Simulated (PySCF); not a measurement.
A molecule has these computed properties:

* **mean static polarisability (PBE/def2-TZVP, PySCF; gas phase, geometry B3LYP-D3(BJ)/def2-SVP)**: 53.5 bohr³
* **mean static polarisability (ωB97X/def2-TZVP, PySCF; gas phase, geometry r2SCAN-D4/def2-SVP)**: 51.4 bohr³
* **dipole moment (ωB97X/def2-TZVP, PySCF; gas phase, geometry B3LYP-D3(BJ)/def2-SVP)**: 0.14 D
* **dipole moment (ωB97X/def2-TZVP, PySCF; gas phase, geometry r2SCAN-D4/def2-SVP)**: 0.14 D
* **highest occupied level (ωB97X/def2-TZVP, PySCF; gas phase, geometry r2SCAN-D4/def2-SVP)**: -11.43 eV
* **highest occupied level (PBE/def2-TZVP, PySCF; gas phase, geometry B3LYP-D3(BJ)/def2-SVP)**: -7.57 eV
* **dipole moment (PBE/def2-TZVP, PySCF; gas phase, geometry B3LYP-D3(BJ)/def2-SVP)**: 0.14 D
* **orbital gap (ωB97X/def2-TZVP, PySCF; gas phase, geometry B3LYP-D3(BJ)/def2-SVP)**: 14.48 eV
* **orbital gap (PBE/def2-TZVP, PySCF; gas phase, geometry B3LYP-D3(BJ)/def2-SVP)**: 7.91 eV

### Question
Identify it.
(A) C4H2ClF (SMILES C#C/C=C(\F)Cl)
(B) C4H10 (SMILES CC(C)C)
(C) C2H7F2NSi (SMILES CC[Si](N)(F)F)
(D) C2H3F3 (SMILES CC(F)(F)F)

### Answer
B, C4H10 (SMILES CC(C)C). The others differ: C2H3F3 (SMILES CC(F)(F)F) has dipole moment 2.14 D (PBE/def2-TZVP, PySCF) and mean static polarisability 28.5 bohr³ (PBE/def2-TZVP, PySCF); C2H7F2NSi (SMILES CC[Si](N)(F)F) has orbital gap 6.34 eV (PBE/def2-TZVP, PySCF) and highest occupied level -6.59 eV (PBE/def2-TZVP, PySCF); C4H2ClF (SMILES C#C/C=C(\F)Cl) has orbital gap 3.91 eV (PBE/def2-TZVP, PySCF) and highest occupied level -6.00 eV (PBE/def2-TZVP, PySCF).
